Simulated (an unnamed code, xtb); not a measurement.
**Ranking isomers of C4H7ClO**

9 gas-phase structures of C4H7ClO, from a drawn sample of its isomers (lower ones may exist). Each was relaxed with GFN2-xTB; where two conformers were screened, the lower at r2SCAN-D4/def2-SVP is listed:

A. `C/C=C(\Cl)OC`, a singlet
B. `CCCC(=O)Cl`, a singlet
C. `C=C(Cl)COC`, a singlet
D. `CO/C(C)=C/Cl`, a singlet
E. `CO/C=C(/C)Cl`, a singlet
F. `C=COCCCl`, a singlet
G. `C[C@@H]1OC[C@@H]1Cl`, a singlet
H. `C/C(=C/Cl)CO`, a singlet
I. `C[C@H](C=O)CCl`, a singlet

Make a reasoned guess at their ranking by r2SCAN-D4/def2-SVP single-point energy.

Calculated order at r2SCAN-D4/def2-SVP: B (0.0), I (70.6), H (121.7), A (136.0), E (142.5), F (144.1), G (144.7), D (149.0), C (163.2) kJ/mol. Less than 1 kcal/mol parts E and F; F and G, so the order within those pairs means little.

Energies above the lowest of each column, in kJ/mol; the last columns are at B3LYP-D3(BJ)/def2-SVP geometries and were run for some of them only (a dash: not run or not comparable):

```csv
structure,GFN2-xTB,HF/STO-3G,r2SCAN-D4/def2-SVP,B3LYP-D3(BJ)/def2-SVP,CCSD(T)/def2-SVP + ΔMP2/def2-TZVPP
B,0.0,0.0,0.0,0.0,0.0
I,71.3,55.6,70.6,62.3,51.4
H,87.5,135.1,121.7,–,–
A,72.3,114.0,136.0,–,–
E,80.7,111.9,142.5,–,–
F,105.7,125.8,144.1,–,–
G,67.7,19.5,144.7,–,–
D,82.0,120.3,149.0,–,–
C,107.2,140.1,163.2,–,–
```

Every level run on B puts it lowest or level with the lowest. Some further structures that were screened fall inside this span and aren't listed. Flexible structures stand in one conformer each, not always the lowest. Frequencies (GFN2-xTB) were run for B, I alone. ΔMP2 is the change of the MP2 energy from the smaller to the larger basis.

Over these structures GFN2-xTB departs from r2SCAN-D4/def2-SVP by 23.3 kJ/mol on average once a common shift is removed. The r2SCAN-D4/def2-SVP energy: about 2.2 s on a shared host (unnamed code).

Hardware for the timed runs behind this: 2 threads of Intel Xeon at 2.7 GHz. The machines were shared, and the unnamed code was a development build.
